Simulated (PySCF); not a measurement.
Lewis adducts of Ga(H)3. Isolated molecules, 0 K electronic values unless said otherwise. One relaxed conformer stands for each flexible species; it need not be the lowest. Strings in code marks are SMILES.

Calculation: ωB97X-D3(BJ)/def2-TZVP // PBE0-D3(BJ)/def2-SVP (PySCF). All candidates: neutral, multiplicity 1. Excitations are Tamm–Dancoff values on a coarser integration grid. The basis has no diffuse functions, so Rydberg states are missing or too high.

```json
{
  "dipole_moment": "6.11 D",
  "S1 excitation (TDA)": "6.80 eV",
  "HOMO–LUMO gap": "11.19 eV"
}
```

Question: Say which member has these values.
A. [Ga(H)3(CH3CN)]
B. `C#N`
C. `CN(C)C`
D. [Ga(H)3(NCH)]

Answer: D, [Ga(H)3(NCH)]. The others give [Ga(H)3(CH3CN)]: 7.77 D, 7.12 eV, 11.49 eV; `CN(C)C`: 0.47 D, 6.60 eV, 11.49 eV; `C#N`: 3.08 D, 7.77 eV, 15.54 eV
